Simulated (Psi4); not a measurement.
**NS (Mononitrogen monosulfide) at UM06-L/cc-pVQZ (sweep point 3)**

Aim: the vertical ionisation energy of NS (Mononitrogen monosulfide) at UM06-L/cc-pVQZ (sweep point 3), from 2 runs. The job is set up through a Python script.

Program for the calculation: Psi4 1.11.

## (1) The system as given

The species is NS (2 atoms), meant as a doublet with charge 0. As SMILES, `[N]=S`. The coordinates come from a GFN2-xTB relaxation.

Bond lengths: N1–S2 1.463 Å.

## (2) The energy at UM06-L/cc-pVQZ (sweep point 3)

run.py

```python
import psi4

psi4.set_memory('1600 MB')
psi4.set_num_threads(1)
psi4.core.set_output_file('run.log', False)

geom = psi4.geometry("""
0 2
N      0.000000     0.000000     0.000000
S      0.000000     0.000000     1.463180
symmetry c1
""")

options = {'basis': 'cc-pVQZ', 'reference': 'uks', 'puream': True, 'scf_type': 'pk', 'dft_radial_points': 99, 'dft_spherical_points': 590, 'maxiter': 150}
psi4.set_options(options)

energy_value, wavefunction = psi4.energy("m06-l", molecule=geom, return_wfn=True)
print(f'total energy {energy_value:.8f} hartree = {energy_value * 27.211386:.5f} eV')
```

On the command line:

```sh
$ python run.py
```

run.log:

```text
[...]
  Running in c1 symmetry.
[...]
  Nuclear repulsion =   40.506190349129973
[...]
  Multiplicity = 2
[...]
  Nalpha       = 12
  Nbeta        = 11
[...]
    Number of basis functions: 114
[...]
   @UKS iter   1:  -452.61324277840470    3.57558e-02   7.00304e-03 DIIS/ADIIS
[...]
   @UKS iter  10:  -452.89682448313215   -3.46597e-07   8.43988e-07 DIIS
[...]
   @S^2 Observed:                7.543091257E-01
[...]
    Orbital Energies [Eh]
    ---------------------
    Alpha Occupied:
       1A    -88.609086     2A    -14.237558     3A     -7.960398
       4A     -5.870939     5A     -5.867059     6A     -5.865564
       7A     -0.917804     8A     -0.573183     9A     -0.380213
      10A     -0.375330    11A     -0.353528    12A     -0.174246
    Alpha Virtual:
      13A     -0.159601    14A      0.028948    15A      0.191113
      16A      0.209990    17A      0.210203    18A      0.213914
      19A      0.219879    20A      0.229570    21A      0.331934
      22A      0.341012    23A      0.342467    24A      0.394360
      25A      0.400638    26A      0.544588    27A      0.689016
[...]
  @UKS Final Energy:  -452.89682448313215
   => Energetics <=
    Nuclear Repulsion Energy =             40.5061903491299731
    One-Electron Energy =                -704.1449537341643463
    Two-Electron Energy =                 243.2797180496480678
    DFT Exchange-Correlation Energy =     -32.5377791477457947
    Empirical Dispersion Energy =           0.0000000000000000
    VV10 Nonlocal Energy =                  0.0000000000000000
    Total Energy =                       -452.8968244831321499
[...]
 Multipole Moments:
 ------------------------------------------------------------------------------------
     Multipole            Electronic (a.u.)      Nuclear  (a.u.)        Total (a.u.)
 ------------------------------------------------------------------------------------
 L = 1.  Multiply by 2.5417464519 to convert [e a0] to [Debye]
 Dipole X            :          0.0000000            0.0000000            0.0000000
 Dipole Y            :          0.0000000            0.0000000            0.0000000
 Dipole Z            :          0.6575111            0.0147157            0.6722269
 Magnitude           :                                                    0.6722269
[...]
```

Standard output:

```text
total energy -452.89682448 hartree = -12323.95031 eV
```

Run time: 21 s. Hardware: 1 thread of Intel Xeon Platinum 8488C (Sapphire Rapids), shared host; peak memory 0.85 GiB.

## (3) The singlet cation

ns.py

```python
import psi4

psi4.set_memory(1600000000)
psi4.set_num_threads(1)
psi4.core.set_output_file('output.dat', False)

molecule = psi4.geometry("""
1 1
N      0.000000     0.000000     0.000000
S      0.000000     0.000000     1.463180
symmetry c1
""")

psi4.set_options({
    'puream': True,
    'scf_type': 'pk',
    'dft_radial_points': 99,
    'dft_spherical_points': 590,
})

E, wfn = psi4.energy('m06-l/cc-pVQZ', return_wfn=True)
print(f'total energy {E:.8f} hartree = {E * 27.211386:.5f} eV')
```

On the command line:

```sh
$ python ns.py
```

output.dat:

```text
[...]
  Running in c1 symmetry.
[...]
  Nuclear repulsion =   40.506190349129973
[...]
  Multiplicity = 1
[...]
  Nalpha       = 11
  Nbeta        = 11
[...]
    Number of basis functions: 114
[...]
   @RKS iter   1:  -452.33272167926037    3.16277e-01   6.22523e-03 DIIS/ADIIS
[...]
   @RKS iter   8:  -452.57164233248852   -7.84438e-07   5.58222e-07 DIIS
[...]
    Orbital Energies [Eh]
    ---------------------
    Doubly Occupied:
       1A    -88.990880     2A    -14.617684     3A     -8.336857
       4A     -6.245480     5A     -6.245480     6A     -6.241494
       7A     -1.253436     8A     -0.899832     9A     -0.698420
      10A     -0.698420    11A     -0.669397
[...]
  @RKS Final Energy:  -452.57164233248852
   => Energetics <=
    Nuclear Repulsion Energy =             40.5061903491299731
    One-Electron Energy =                -695.9792584840381551
    Two-Electron Energy =                 235.0733880700630039
    DFT Exchange-Correlation Energy =     -32.1719622676433517
    Empirical Dispersion Energy =           0.0000000000000000
    VV10 Nonlocal Energy =                  0.0000000000000000
    Total Energy =                       -452.5716423324885227
[...]
 Multipole Moments:
 ------------------------------------------------------------------------------------
     Multipole            Electronic (a.u.)      Nuclear  (a.u.)        Total (a.u.)
 ------------------------------------------------------------------------------------
 L = 1.  Multiply by 2.5417464519 to convert [e a0] to [Debye]
 Dipole X            :          0.0000000            0.0000000            0.0000000
 Dipole Y            :         -0.0000000            0.0000000           -0.0000000
 Dipole Z            :          0.7201952            0.0147157            0.7349109
 Magnitude           :                                                    0.7349109
[...]
```

The script printed:

```text
total energy -452.57164233 hartree = -12315.10165 eV
```

Run time: 14 s. Hardware: 1 thread of Intel Xeon Platinum 8488C (Sapphire Rapids), shared host; peak memory 0.86 GiB.

## (4) What came out

At UM06-L/cc-pVQZ (sweep point 3):

```
                                          quantity          value
                          doublet NS: total energy  -452.89682 Eh
                         doublet NS: dipole moment         1.71 D
    doublet NS: HOMO energy (highest over α and β)       -4.74 eV
     doublet NS: LUMO energy (lowest over α and β)       -4.34 eV
                                  doublet NS: ⟨S²⟩          0.754
                      singlet cation: total energy  -452.57164 Eh
                       singlet cation: HOMO energy      -18.22 eV
                       singlet cation: LUMO energy      -12.99 eV
                     singlet cation: HOMO–LUMO gap        5.23 eV
vertical ionisation energy (to the singlet cation)       8.849 eV
```

**Reading.** Removing an electron at fixed nuclei costs 8.85 eV (854 kJ/mol). 
